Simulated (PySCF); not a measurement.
Mapped SMILES: `[CH3:1][CH2:2][CH2:3][F:4]` (H(Xn): hydrogen on atom n).

GIAO shifts from PySCF 2.14.0 with density-fitted response routines on PBE0-D3(BJ)/def2-TZVP geometries (one conformer, non-relativistic, equivalent nuclei averaged), against TMS at the same level and in the same medium; PCM means IEF-PCM chloroform.

Measured (solution, not stated per compound (mostly CDCl3 or CCl4); Pretsch, Buehlmann, Badertscher, Structure Determination of Organic Compounds, 4th ed. (2009)): C3 85.2, C2 23.6, C1 9.2, H(C3) 4.30, H(C2) 1.68, H(C1) 0.97 ppm.

Problem. Which unscaled values do B97-2/pcSseg-2, gas; WP04/pcSseg-2, PCM; wB97X-D/pcSseg-2, PCM give, and how close are they?

Solution. 
```
atoms  measured  B97-2/pcSseg-2, gas  WP04/pcSseg-2, PCM  wB97X-D/pcSseg-2, PCM
   C3      85.2                 90.5                94.7                   92.5
   C2      23.6                 28.3                30.3                   28.4
   C1       9.2                 10.3                12.2                   10.0
H(C3)      4.30                 4.32                4.38                   4.43
H(C2)      1.68                 1.76                1.78                   1.76
H(C1)      0.97                 0.84                0.88                   0.86
```

Mean absolute error for 13C: B97-2/pcSseg-2, gas 3.7, WP04/pcSseg-2, PCM 6.4, wB97X-D/pcSseg-2, PCM 4.3 ppm.

Mean absolute error for 1H: B97-2/pcSseg-2, gas 0.08, WP04/pcSseg-2, PCM 0.09, wB97X-D/pcSseg-2, PCM 0.11 ppm.

Wall times with 11 atoms in the input: B97-2/pcSseg-2 NMR shielding, 12 s; WP04/pcSseg-2 NMR shielding, 13 s; wB97X-D/pcSseg-2 NMR shielding, 17 s. They ran on one thread of Intel Xeon 6975P-C. This isn't a like-for-like benchmark. The hosts were shared, so the times are rough.
